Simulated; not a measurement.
Be, charge +2, singlet (a state made from the parent by changing its charge); PBE/3-21G.

The program was given this input:
Input:
```yaml
crystal:
  periodic: [false, false, false]
  atoms:
    - {symbol: Be, position_ang: [0.00000000, 0.00000000, 0.00000000]}
basis:
  gaussian:
    orbitals: 3-21G.json
hamiltonian:
  xc: pbe
total_charge: 2
```
The basis file holds 3-21G in the JSON format of the Basis Set Exchange.

What the program printed (banner, timings and long lists left out):

```
Functional definition: PBE
37 factors; integrals over basis functions are off by at most 9.5e-5 eV
mean field evaluation 1: about -368.3270 eV, gradient 7.1e-2 eV
mean field evaluation 2: about -368.3270 eV, gradient 7.1e-2 eV
mean field evaluation 4: about -368.3270 eV, gradient 9.4e-7 eV
mean field evaluation 8: about -368.3270 eV, gradient 6.3e-7 eV
mean field -368.32696857 eV, -13.5357664339 hartree, gradient 6.3e-7 eV, S^2 0.000000; 0 other end points of the search recorded, 0 dependent functions left out
reference -368.32699657 eV, -13.5357674630 hartree; 1, 1 occupied and 8, 8 virtual orbitals, 37 factors
Total energy: -368.32699657 eV, -13.5357674630 hartree
```
